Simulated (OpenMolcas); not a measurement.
# A workflow on CH3 (methyl radical)

We compute a single-point energy (UHF/3-21G), then a single-point energy (CASSCF(3,3)/3-21G), then the energy (CASPT2(3,3)/3-21G), then the energy (SC-NEVPT2(3,3)/3-21G), then the energy (MRCI(3,3)/3-21G) of CH3 (methyl radical). 

The calculation is run with OpenMolcas 26.06.

1 further run of the same task is left out (set aside as unsound or not needed).

## (1) The structure to begin with

The species is CH3 (4 atoms), meant as a doublet with charge 0. SMILES: `[CH3]`. The C1–H2 distance was set to 2.700 Å, away from the relaxed value. At this shape a bond of the SMILES string is far longer than usual.

Bond lengths: C1–H3 1.080 Å, C1–H4 1.080 Å. Angles: H3–C1–H4 120.0°.

## (2) A single-point energy at UHF/3-21G (run 1)

struct.xyz reads:

```xyz
4

C     -0.136803    -1.352877    -0.880818
H      0.091200     0.901900     0.587200
H     -1.020003    -1.520477    -1.479518
H      0.655197    -2.087177    -0.869418
```

step1.inp reads:

```
>>> EXPORT MOLCAS_PRINT=2

&GATEWAY
  BasLib = $CurrDir
  Coord = struct.xyz
  Basis = 3-21G
  Group = NoSym

&SEWARD

&SCF
  UHF
  Spin = 2
  Scramble = 0.25
  PrOrbitals = 1 1
```

The basis set 3-21G is read from a file made from the Basis Set Exchange's data (not shown).

Started as:

```console
export MOLCAS_MEM=1860
pymolcas step1.inp > step1.log
```

Output (excerpt; [...] marks lines left out):

```text
--- Start Module: gateway ---
[...]
--- Stop Module: gateway /rc=_RC_ALL_IS_WELL_ ---
--- Start Module: seward ---
[...]
      Basis functions           15
--- Stop Module: seward /rc=_RC_ALL_IS_WELL_ ---
[...]
--- Start Module: scf ---
[...]
       Convergence after  23 Iterations
[...]
::    Total SCF energy                                -39.1720766413
[...]
      Total spin, S                                     0.8572156180
[...]
      Total electronic charge=    9.000000
      Total            charge=   -0.000000
[...]
      Dipole Moment (debye):
      Origin of the operator (angstrom)=   -0.1276   -1.2621   -0.8217
                   X= -1.2661E-01               Y= -1.0700E+00               Z= -6.4627E-01           Total=  1.2564E+00
      Quadrupole Moment (debye*angstrom):
[...]
--- Stop Module: scf /rc=_RC_ALL_IS_WELL_ ---
[...]
```

Run time: 2.9 s. Hardware: 1 thread of Intel Xeon Platinum 8259CL at 2.50GHz (Skylake/Cascade Lake), shared host; peak memory 0.37 GiB.

## (3) The energy at CASSCF(3,3)/3-21G (run 2)

struct.xyz is that of step 2.

step2.input reads:

```
* CH3 CASSCF
&GATEWAY
BasLib=$CurrDir
Coord=struct.xyz
Basis=3-21G
Group=NoSym
&SEWARD
&RASSCF
FileOrb=$CurrDir/step1.UnaOrb
Spin=2
Nactel=3 0 0
Inactive=3
Ras2=3
OrbListing=Nothing
```

The basis set 3-21G is read from a file made from the Basis Set Exchange's data (not shown).

Started as:

```console
export MOLCAS_MEM=1860
pymolcas step2.input > step2.log
```

Output (excerpt; [...] marks lines left out):

```text
--- Start Module: gateway ---
[...]
--- Stop Module: gateway /rc=_RC_ALL_IS_WELL_ ---
--- Start Module: seward ---
[...]
      Basis functions           15
--- Stop Module: seward /rc=_RC_ALL_IS_WELL_ ---
--- Start Module: rasscf ---
[...]
      Number of active orbitals                  3
[...]
      Spin quantum number                      0.5
[...]
      Active orbitals                            3
[...]
      Number of CSFs                             8
[...]
      Number of root(s) required                 1
[...]
      Convergence after  8 iterations
[...]
      printout of CI-coefficients larger than  0.05 for root  1
      energy=     -39.204698
      conf/sym  111     Coeff  Weight
             3  20u  -0.74252 0.55134
             5  02u   0.50316 0.25317
             6  uud  -0.44214 0.19549
      Natural orbitals and occupation numbers for root  1
      sym 1:   1.298166   0.701834   1.000000
      ************************************************************************************************************************
      *                                                    Final results                                                     *
[...]
::    RASSCF root number  1 Total energy:    -39.20469784
[...]
      Total electronic charge=    9.000000
      Total            charge=   -0.000000
[...]
      Dipole Moment (debye):
      Origin of the operator (angstrom)=   -0.1276   -1.2621   -0.8217
                   X= -5.5670E-02               Y= -5.5049E-01               Z= -3.5848E-01           Total=  6.5928E-01
      Quadrupole Moment (debye*angstrom):
[...]
--- Stop Module: rasscf /rc=_RC_ALL_IS_WELL_ ---
[...]
```

Wall time 2.4 s (1 thread of Intel Xeon Platinum 8259CL at 2.50GHz (Skylake/Cascade Lake), shared host); peak memory 0.37 GiB.

## (4) A single-point energy at CASPT2(3,3)/3-21G (run 3)

struct.xyz is that of step 3.

step3.input reads:

```
* CH3 CASPT2

&GATEWAY
  BasLib = $CurrDir
  Coord = struct.xyz
  Basis = 3-21G
  Group = NoSym

&SEWARD

&RASSCF
  FileOrb = $CurrDir/step2.RasOrb
  Spin = 2
  Nactel = 3 0 0
  Inactive = 3
  Ras2 = 3
  OrbListing = Nothing

&CASPT2
  Imaginary = 0.1
  Frozen = 1
```

The basis set 3-21G is read from a file made from the Basis Set Exchange's data (not shown).

Started as:

```console
export MOLCAS_MEM=1860
pymolcas step3.input > step3.log
```

Output (excerpt; [...] marks lines left out):

```text
--- Start Module: gateway ---
[...]
--- Stop Module: gateway /rc=_RC_ALL_IS_WELL_ ---
[...]
      Basis functions           15
[...]
--- Start Module: rasscf ---
[...]
      Number of active orbitals                  3
[...]
      Spin quantum number                      0.5
[...]
      Active orbitals                            3
[...]
      Number of CSFs                             8
[...]
      Number of root(s) required                 1
[...]
      Convergence after  4 iterations
[...]
      printout of CI-coefficients larger than  0.05 for root  1
      energy=     -39.204698
      conf/sym  111     Coeff  Weight
             3  20u  -0.74252 0.55134
             5  02u   0.50316 0.25317
             6  uud  -0.44214 0.19549
      Natural orbitals and occupation numbers for root  1
      sym 1:   1.298166   0.701834   1.000000
      ************************************************************************************************************************
      *                                                    Final results                                                     *
[...]
::    RASSCF root number  1 Total energy:    -39.20469784
[...]
      Total electronic charge=    9.000000
      Total            charge=   -0.000000
[...]
      Dipole Moment (debye):
      Origin of the operator (angstrom)=   -0.1276   -1.2621   -0.8217
                   X= -5.5673E-02               Y= -5.5050E-01               Z= -3.5848E-01           Total=  6.5929E-01
      Quadrupole Moment (debye*angstrom):
[...]
--- Stop Module: rasscf /rc=_RC_ALL_IS_WELL_ ---
--- Start Module: caspt2 ---
[...]
 ###    WARNING: User changed nr of frozen orbitals.                         ###
 ###############################################################################
[...]
      E2 (Variational):          -0.0575181466
      Total energy:             -39.2622159894
[...]
      Reference weight:           0.97867
[...]
::    CASPT2 Root  1     Total energy:    -39.26221599
[...]
--- Stop Module: caspt2 /rc=_RC_ALL_IS_WELL_ ---
[...]
```

It took 2.4 s on 1 thread of Intel Xeon Platinum 8259CL at 2.50GHz (Skylake/Cascade Lake), shared host; peak memory 0.37 GiB.

## (5) The energy at SC-NEVPT2(3,3)/3-21G (run 4)

struct.xyz is that of step 4.

step4.input reads:

```
&GATEWAY
 BASLIB=$CurrDir
 COORD=struct.xyz
 BASIS=3-21G
 GROUP=NoSym

&SEWARD

&RASSCF
 FILEORB=$CurrDir/step2.RasOrb
 SPIN=2
 NACTEL=3 0 0
 INACTIVE=3
 RAS2=3
 ORBLISTING=Nothing

&CASPT2
 SC-NEVPT2
 FROZEN=1
```

The basis set 3-21G is read from a file made from the Basis Set Exchange's data (not shown).

Started as:

```console
export MOLCAS_MEM=1860
pymolcas step4.input > step4.log
```

Output (excerpt; [...] marks lines left out):

```text
--- Start Module: gateway ---
[...]
--- Stop Module: gateway /rc=_RC_ALL_IS_WELL_ ---
[...]
      Basis functions           15
[...]
--- Start Module: rasscf ---
[...]
      Number of active orbitals                  3
[...]
      Spin quantum number                      0.5
[...]
      Active orbitals                            3
[...]
      Number of CSFs                             8
[...]
      Number of root(s) required                 1
[...]
      Convergence after  4 iterations
[...]
      printout of CI-coefficients larger than  0.05 for root  1
      energy=     -39.204698
      conf/sym  111     Coeff  Weight
             3  20u  -0.74252 0.55134
             5  02u   0.50316 0.25317
             6  uud  -0.44214 0.19549
      Natural orbitals and occupation numbers for root  1
      sym 1:   1.298166   0.701834   1.000000
      ************************************************************************************************************************
      *                                                    Final results                                                     *
[...]
::    RASSCF root number  1 Total energy:    -39.20469784
[...]
      Total electronic charge=    9.000000
      Total            charge=   -0.000000
[...]
      Dipole Moment (debye):
      Origin of the operator (angstrom)=   -0.1276   -1.2621   -0.8217
                   X= -5.5673E-02               Y= -5.5050E-01               Z= -3.5848E-01           Total=  6.5929E-01
      Quadrupole Moment (debye*angstrom):
[...]
--- Stop Module: rasscf /rc=_RC_ALL_IS_WELL_ ---
--- Start Module: caspt2 ---
[...]
 ###    WARNING: User changed nr of frozen orbitals.                         ###
 ###############################################################################
[...]
      E2 (Variational):          -0.0558130957
[...]
      E2 (Variational):          -0.0557588052
      Total energy:             -39.2604566480
[...]
      Reference weight:           0.97978
[...]
::    SC-NEVPT2 Root  1     Total energy:    -39.26045665
[...]
--- Stop Module: caspt2 /rc=_RC_ALL_IS_WELL_ ---
[...]
```

Wall time 2.5 s (1 thread of Intel Xeon Platinum 8259CL at 2.50GHz (Skylake/Cascade Lake), shared host); peak memory 0.37 GiB.

## (6) The energy at MRCI(3,3)/3-21G (run 5)

struct.xyz is that of step 5.

step5.inp reads:

```
* CH3 MRCI
&GATEWAY
BasLib = $CurrDir
Coord = struct.xyz
Basis = 3-21G
Group = NoSym
&SEWARD
&RASSCF
FileOrb = $CurrDir/step2.RasOrb
Spin = 2
Nactel = 3 0 0
Inactive = 3
Ras2 = 3
OrbListing = Nothing
&MOTRA
LumOrb
Frozen = 1
&GUGA
Electrons = 7
Spin = 2
Inactive = 2
Active = 3
CIAll = 1
&MRCI
SDCI
```

The basis set 3-21G is read from a file made from the Basis Set Exchange's data (not shown).

Started as:

```console
export MOLCAS_MEM=1860
pymolcas step5.inp > step5.log
```

Output (excerpt; [...] marks lines left out):

```text
--- Start Module: gateway ---
[...]
--- Stop Module: gateway /rc=_RC_ALL_IS_WELL_ ---
[...]
      Basis functions           15
[...]
      Number of active orbitals                  3
[...]
      Spin quantum number                      0.5
[...]
      Active orbitals                            3
[...]
      Number of CSFs                             8
[...]
      Number of root(s) required                 1
[...]
      Convergence after  4 iterations
[...]
      printout of CI-coefficients larger than  0.05 for root  1
      energy=     -39.204698
      conf/sym  111     Coeff  Weight
             3  20u  -0.74252 0.55134
             5  02u   0.50316 0.25317
             6  uud  -0.44214 0.19549
      Natural orbitals and occupation numbers for root  1
      sym 1:   1.298166   0.701834   1.000000
      ************************************************************************************************************************
      *                                                    Final results                                                     *
[...]
::    RASSCF root number  1 Total energy:    -39.20469784
[...]
      Dipole Moment (debye):
      Origin of the operator (angstrom)=   -0.1276   -1.2621   -0.8217
                   X= -5.5673E-02               Y= -5.5050E-01               Z= -3.5848E-01           Total=  6.5929E-01
      Quadrupole Moment (debye*angstrom):
[...]
      *** WARNING: Default frozen orbitals is overwritten by user input.
      *** Default values:   1
[...]
--- Start Module: guga ---
[...]
--- Stop Module: guga /rc=_RC_ALL_IS_WELL_ ---
--- Start Module: mrci ---
[...]
       (But an ACPF correction will be computed)
       USE THE DEFAULT ACPF G-VALUE GFAC=  0.28571428571428570
[...]
                      CI ENERGY:   -39.27507221
[...]
                ACPF CORRECTION:    -0.00182682
[...]
      Total electronic charge=    9.000000
      Total            charge=    0.000000
[...]
     ACPF CORRECTION:     -0.00182682
[...]
  CI State   1     Total energy:    -39.27507221     QDav:     -0.00258439     QACPF:     -0.00182682
[...]
--- Stop Module: mrci /rc=_RC_ALL_IS_WELL_ ---
[...]
```

Wall time 2.5 s (1 thread of Intel Xeon Platinum 8259CL at 2.50GHz (Skylake/Cascade Lake), shared host); peak memory 0.37 GiB.

## (7) Outcome

```
                                                   quantity         value
                             run 1, UHF/3-21G: total energy  -39.17208 Eh
                            run 1, UHF/3-21G: dipole moment        1.26 D
       run 1, UHF/3-21G: HOMO energy (highest over α and β)     -10.66 eV
        run 1, UHF/3-21G: LUMO energy (lowest over α and β)       2.93 eV
                                     run 1, UHF/3-21G: ⟨S²⟩         1.592
                     run 2, CASSCF(3,3)/3-21G: total energy  -39.20470 Eh
   run 2, CASSCF(3,3)/3-21G: dipole moment (CASSCF density)        0.66 D
                     run 3, CASPT2(3,3)/3-21G: total energy  -39.26222 Eh
   run 3, CASPT2(3,3)/3-21G: dipole moment (CASSCF density)        0.66 D
                  run 4, SC-NEVPT2(3,3)/3-21G: total energy  -39.26046 Eh
run 4, SC-NEVPT2(3,3)/3-21G: dipole moment (CASSCF density)        0.66 D
                       run 5, MRCI(3,3)/3-21G: total energy  -39.27507 Eh
     run 5, MRCI(3,3)/3-21G: dipole moment (CASSCF density)        0.66 D
```

What this shows: ⟨S²⟩ (run 1, UHF/3-21G) is 1.59 where a pure doublet has 0.75: the reference is spin-contaminated. The run (run 1, UHF/3-21G) may have ended on a state above the lowest. Mulliken charges (run 2, CASSCF(3,3)/3-21G) run from -0.39 on C1 to +0.20 on H3; they depend strongly on the basis. Mulliken charges (run 3, CASPT2(3,3)/3-21G) of the CASSCF density run from -0.39 on C1 to +0.20 on H3. Mulliken charges (run 4, SC-NEVPT2(3,3)/3-21G) of the CASSCF density run from -0.39 on C1 to +0.20 on H3; they depend strongly on the basis.
